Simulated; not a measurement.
Chalcopyrite CuGaS2 was calculated with rVV10 (plane waves, PAW).

Numerical settings: plane-wave cutoff 520 eV, 10×10×10 k mesh, Fermi–Dirac smearing 0.01 eV, no spin polarisation, scalar-relativistic PAW data made under PBE.

On both sides of the equilibrium volume: at 19.018 Å³/atom the pressure is 1.60 GPa and the direct gap at Γ 0.564 eV; at 19.794 Å³/atom they are -1.40 GPa and 0.369 eV. The fitted bulk modulus is 74.8 GPa.

Question: Work out the volume deformation potential of this gap and its pressure coefficient, in two ways.

Answer: a_V = dE_g/d ln V = (0.369 − 0.564)/ln(19.794/19.018) = -4.88 eV. Since dP = −B d ln V, dE_g/dP = −a_V/B = 65 meV/GPa. Straight from the pressures: (0.564 − 0.369)/(1.60 − (-1.40)) = 65 meV/GPa. At this level and over this range the gap at Γ widens under pressure.

Spin–orbit coupling is not included.
